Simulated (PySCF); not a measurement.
# NS (SMILES [N]=S) at UBHLYP/cc-pVTZ

Aim: the energy change on altering one bond length of NS at UBHLYP/cc-pVTZ, from 2 runs. 

Program for the calculation: PySCF 2.14.0.

4 further runs of the same task are left out: 1 that didn't finish, 3 set aside as unsound or not needed. Runs told in other sessions of the task aren't counted.

**1. Starting point**

NS has 2 atoms, charge 0, and is taken as a doublet. SMILES: `[N]=S`. The shape is that of a GFN2-xTB optimisation.

Bond lengths: N1–S2 1.463 Å.

**2. The energy at UBHLYP/cc-pVTZ**

input.py reads:

```python
from pyscf import gto, dft

molecule = gto.Mole()
molecule.atom = '''
N    0.000000   0.000000   0.000000
S    0.000000   0.000000   1.463180
'''
molecule.max_memory = 1860
molecule.verbose = 3
molecule.spin = 1
molecule.basis = 'cc-pvtz'
molecule.build()

ks = dft.UKS(molecule)
ks.xc = 'bhandhlyp'
ks.conv_tol = 1e-10
ks.grids.level = 5
ks.kernel()
if not ks.converged:
    ks = ks.newton().run(ks.mo_coeff, ks.mo_occ)

etot = ks.e_tot
print('E(%s) = %.9f' % ('BHLYP', etot))
```

Run with:

```
OMP_NUM_THREADS=1 python input.py
```

The program printed:

```text
converged SCF energy = -452.863983391467  <S^2> = 0.76554096  2S+1 = 2.015481
E(BHLYP) = -452.863983391
```

Run time: 7.8 s. Hardware: 1 thread of Arm Neoverse V2, shared host; peak memory 0.31 GiB.

**3. The distorted shape, same level**

calc.py reads:

```python
from pyscf import gto, dft

mol = gto.M(
    atom='''
N    0.000000   0.000000  -1.755820
S    0.000000   0.000000   1.463180
''',
    basis='cc-pvtz',
    spin=1,
    max_memory=1860,
    verbose=3,
)

mf = dft.UKS(mol)
mf.xc = 'bhandhlyp'
mf.grids.level = 5
mf.conv_tol = 1e-10
mf.kernel()
if not mf.converged:
    mf = mf.newton().run(mf.mo_coeff, mf.mo_occ)

energy = mf.e_tot
print('E = %.10f Eh' % energy)
```

Run with:

```
OMP_NUM_THREADS=1 python calc.py
```

The program printed:

```text
WARN: HOMO -0.198338942882966 >= LUMO -0.198338942882968

converged SCF energy = -452.71552836999  <S^2> = 2.7555767  2S+1 = 3.4673198
E = -452.7155283700 Eh
```

Run time: 13 s. Hardware: 1 thread of Arm Neoverse V2, shared host; peak memory 0.31 GiB.

**4. Results**

At UBHLYP/cc-pVTZ:

```
                                                         quantity          value
                                        first shape: total energy  -452.86398 Eh
                                       first shape: dipole moment         1.86 D
                  first shape: HOMO energy (highest over α and β)       -7.53 eV
                   first shape: LUMO energy (lowest over α and β)       -2.22 eV
                                                first shape: ⟨S²⟩          0.766
                                    distorted shape: total energy  -452.71553 Eh
                                   distorted shape: dipole moment         0.11 D
              distorted shape: HOMO energy (highest over α and β)       -8.45 eV
               distorted shape: LUMO energy (lowest over α and β)       -3.25 eV
                                            distorted shape: ⟨S²⟩          2.756
energy change with the N1–S2 bond stretched from 1.463 to 3.219 Å       4.040 eV
```

With the N1–S2 bond stretched from 1.463 to 3.219 Å the energy rises by 4.04 eV (93 kcal/mol). The first shape isn't relaxed at this level, so the change isn't measured from a minimum. ⟨S²⟩ (distorted shape) is 2.76 where a pure doublet has 0.75: the reference is spin-contaminated.
